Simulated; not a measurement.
Input file for the program: U-CCSD(T)/cc-pVQZ on CH2O (SMILES C=O), 2S+1 = 3, a spin state set in the input, which need not be the lowest.

Input:
```yaml
crystal:
  periodic: [false, false, false]
  atoms:
    - {symbol: C, position_ang: [-0.57967297, 0.11025690, 0.00053728]}
    - {symbol: O, position_ang: [0.70592956, -0.13427158, -0.00065431]}
    - {symbol: H, position_ang: [-1.26327129, -0.73252066, 0.00071210]}
    - {symbol: H, position_ang: [-0.90612739, 1.14515188, 0.00129865]}
basis:
  gaussian:
    orbitals: cc-pVQZ
magnetization: {spin_polarized: true, initial_magnetization: 2}
correlation: {method: ccsd_t, electrons: outside_noble_gas}
scf: {omitted_lower_state_checks: [cluster_reference]}
```

Output:

```
WARN dft: RAYON_NUM_THREADS=2 ignored (pool sized by the plan → 2); use --threads N
Functional definition: HF
these checks for a lower state are left out or cut short: cluster_reference
integrals: 0.84 GiB planned
1007 factors; integrals over basis functions are off by at most 1.4e-3 eV
mean field: 0.49 GiB planned
mean field evaluation 1: about -3095.8592 eV, gradient 1.4e1 eV
mean field evaluation 2: about -3095.8602 eV, gradient 1.4e1 eV
mean field evaluation 4: about -3097.6598 eV, gradient 3.7e0 eV
mean field evaluation 8: about -3097.8980 eV, gradient 3.3e-1 eV
mean field evaluation 16: about -3096.6859 eV, gradient 2.9e-2 eV
mean field evaluation 32: about -3097.8896 eV, gradient 1.2e0 eV
mean field -3097.90055262 eV, -113.8457454763 hartree, gradient 2.1e-6 eV, S^2 2.019230; 6 other end points of the search recorded, 0 dependent functions left out
2 core orbitals not correlated
reference -3097.90055262 eV, -113.8457454763 hartree; 7, 5 occupied and 161, 163 virtual orbitals, 1007 factors
second order -9.88708699 eV of doubles, -0.00000000 eV of singles
coupled cluster: 1.68 GiB planned
cycle   1  -10.19741093 eV  change   -3.1e-1 eV  update   7.2e-2
cycle   2  -10.46705534 eV  change   -2.7e-1 eV  update   2.6e-2
cycle   3  -10.54777173 eV  change   -8.1e-2 eV  update   2.0e-2
cycle   4  -10.54634880 eV  change    1.4e-3 eV  update   9.7e-3
cycle   5  -10.55344690 eV  change   -7.1e-3 eV  update   3.7e-3
cycle   6  -10.55363716 eV  change   -1.9e-4 eV  update   1.0e-3
cycle   7  -10.55368461 eV  change   -4.7e-5 eV  update   3.7e-4
cycle   8  -10.55382044 eV  change   -1.4e-4 eV  update   1.2e-4
cycle   9  -10.55378409 eV  change    3.6e-5 eV  update   5.0e-5
cycle  10  -10.55378861 eV  change   -4.5e-6 eV  update   1.8e-5
cycle  11  -10.55379676 eV  change   -8.2e-6 eV  update   7.9e-6
perturbative correction -0.38649936 eV, -0.0142035894 hartree
Total energy: -3108.84084874 eV, -114.2477939432 hartree
Checks for a lower state left out: cluster_reference
```

The calculation finished and met its thresholds.

Cost: around 21 core-seconds (rough).
